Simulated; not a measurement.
Reaction: C2H3F (SMILES C=CF) → C2H2F (SMILES [CH]=CF, doublet) + H (doublet) (the C-H bond breaks)
Each species at its own B3LYP-D3(BJ)/def2-TZVP minimum.

Total energies in hartree. UHF or UKS for unpaired electrons; spin-orbit terms are left out. Correlated methods leave the cores frozen. No relativity. Where a partner has so few electrons that a lower coupled-cluster level is exact, that level stands in. The UHF reference of C2H2F ([CH]=CF, doublet) is spin-contaminated (<S^2> up to 0.18 over the pure value in the sets run).

```tsv
species	HF/cc-pVTZ	CCSD(T)/cc-pVTZ	HF/cc-pVQZ	CCSD(T)/cc-pVQZ	CCSD(T)/cc-pVDZ	CCSDT(Q)/cc-pVDZ
1: C2H3F (SMILES C(F)=C)	-176.95362	-177.57071	-176.96725	-177.62568	-177.38740	-177.38921
2: C2H2F (SMILES [CH]=CF, doublet)	-176.30333	-176.87773	-176.31690	-176.93147	-176.70070	-176.70310
3: H (doublet)	-0.49981	-0.49981	-0.49995	-0.49995	-0.49928	-0.49928
```

Work out the bond dissociation energy (0 K, harmonic B3LYP-D3(BJ) zero-point energies) in kcal/mol: take Hartree-Fock from cc-pVQZ, extrapolate the CCSD(T) correlation energy as X^-3 (X = 3, 4), and add CCSDT(Q) - CCSD(T) in cc-pVDZ. The further terms named in the bracket sum to -0.01391 hartree. 1 hartree = 627.51 kcal/mol.


Species 1: correlation (64·(-0.65843) - 27·(-0.61709))/37 = -0.68860; step -0.00181; E1 = -176.96725 + (-0.68860) + (-0.00181) = -177.65766
Species 2: correlation (64·(-0.61457) - 27·(-0.57440))/37 = -0.64388; step -0.00240; E2 = -176.31690 + (-0.64388) + (-0.00240) = -176.96318
Species 3: correlation (64·(0.00000) - 27·(0.00000))/37 = 0.00000; step +0.00000; E3 = -0.49995 + (0.00000) + (+0.00000) = -0.49995
-1·E1 +1·E2 +1·E3 -0.01391 = 0.18062 hartree = 113.3 kcal/mol.
